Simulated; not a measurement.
in.yaml

```yaml
crystal:
  periodic: [false, false, false]
  atoms:
    - {symbol: C, position_ang: [-0.007474, 0.000000, 0.594701]}
    - {symbol: C, position_ang: [-0.021144, 0.000000, -0.832970]}
    - {symbol: H, position_ang: [0.998417, -0.000003, 0.609510]}
    - {symbol: H, position_ang: [-0.328695, 0.912927, 1.114867]}
    - {symbol: H, position_ang: [-0.328701, -0.912924, 1.114867]}
basis:
  gaussian: {orbitals: cc-pVDZ}
magnetization: {spin_polarized: false, initial_magnetization: 1}
correlation: {active_space: {window: {electrons: 3, orbitals: 3}, states: [{multiplicity: 2, weights: [-1, 1]}]}}
```

```sh
$ dft run in.yaml --threads 1 --pin off --events-out ev --progress --plain --max-ram 2393MiB
```

Question: One thing in this input was set wrong on purpose, beside settings that are merely unusual. What is the gravest fault, and what does the program do?

Answer: Impossible set of states or weights. How the run ends: refused.
```
Error: set 0 asks for 2 states and needs as many positive weights; it has [-1.0, 1.0]
```

Timing: the run behind this (5 atoms in its input) lasted 0.03 s of wall time on one thread of AMD EPYC 9R45. The host was shared, and the program was a development build.
